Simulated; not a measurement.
Reaction (formal exchange of groups at a C–S bond): `N=C(O)S` + `C=CF` → `C=C(F)C(=N)O` + H₂S

Calculated with an electronic-structure code (gas phase, PBE0-D4/def2-TZVP geometries, no zero-point term in ΔE). CBS: MP2 limit from def2 TZ/QZ plus the TZ coupled-cluster correction, frozen cores. This one scheme is used for every species. Functionals use def2-TZVPP. B3LYP here is the variant with VWN-RPA as its local correlation; programs differ in this. One conformer a species, not always the lowest.

`N=C(O)S`:

Z-matrix (Å, degrees):
```
C
O 1 1.340
S 1 1.770 2 107.7
N 1 1.259 2 121.1 3 -180.0
H 2 0.968 1 105.9 3 180.0
H 3 1.340 1 95.0 2 180.0
H 4 1.012 1 113.9 2 180.0
```

`C=CF`:

Cartesian coordinates in Å:
```
C 0.357 -0.060 -0.601
C -0.275 -0.002 0.552
F -1.232 0.898 0.799
H 0.128 0.624 -1.407
H 1.123 -0.809 -0.746
H -0.101 -0.651 1.403
```

`C=C(F)C(=N)O`:

```xyz
10

C     0.747   -0.474    1.377
C     0.647   -0.408    0.060
F     1.557   -0.992   -0.721
C    -0.417    0.306   -0.688
N    -1.588    0.561   -0.289
O    -0.004    0.695   -1.899
H     1.559   -1.016    1.840
H     0.028    0.030    2.006
H    -1.769    0.163    0.626
H    -0.760    1.134   -2.312
```

H₂S:

Z-matrix (Å, degrees):
```
S
H 1 1.341
H 1 1.341 2 92.3
```

```tsv
level	ΔE (kJ/mol)	difference from CCSD(T)/CBS
PBE-D4	-9.2	5.8
r2SCAN-D4	-12.5	2.5
PBE0-D4	-12.8	2.2
B3LYP-D4	-11.8	3.2
ωB97X-V	-15.0	0.0
ωB97M-V	-15.0	0.0
B2PLYP	-11.7	3.3
PBE	-7.7	7.3
r2SCAN	-11.8	3.2
PBE0	-11.4	3.6
B3LYP	-9.8	5.2
HF/def2-TZVPP	-14.9	0.1
MP2/def2-TZVPP	-14.6	0.4
SCS-MP2/def2-TZVPP	-14.6	0.4
CCSD/def2-TZVPP	-18.6	-3.6
CCSD(T)/def2-TZVPP	-18.2	-3.2
HF/def2-QZVPP	-14.7	0.3
MP2/def2-QZVPP	-12.7	2.3
SCS-MP2/def2-QZVPP	-12.8	2.2
HF/CBS(def2)	-14.6	0.4
MP2/CBS(def2)	-11.4	3.6
CCSD/CBS(def2)	-15.4	-0.4
CCSD(T)/CBS	-15.0	0
```

Largest T1 diagnostic among the species: 0.014.

From PBE to PBE0 (25 % exact exchange), in def2-TZVPP and without D4, ΔE moves by −3.7 kJ/mol.

CCSD(T)/CBS has its own doubt, a few kJ/mol and more with outer-core shells, so smaller differences from it don't rank the levels.

Wall times of runs on species here (3 to 10 atoms): PBE-D4/def2-TZVPP single point (4 runs), 0.2 to 2.3 s each on 2 to 4 threads; B3LYP-D4/def2-TZVPP single point (4 runs), 0.25 to 3.2 s each on 2 to 4 threads; B97M-V/def2-TZVPP single point (3 runs), 0.55 to 6.5 s each on 2 threads; CCSD(T)/def2-QZVPP single point, 8 s on 2 threads; MP2/def2-QZVPP single point (3 runs), 5.5 to 20 s each on 2 to 4 threads; PBE0-D4/def2-TZVP vibrational analysis (3 runs), 2.9 to 88 s each on 2 threads. They ran on AMD EPYC 7R43 or Arm Neoverse V2 (where recorded). Some hosts were shared with other jobs. The program was a development build.
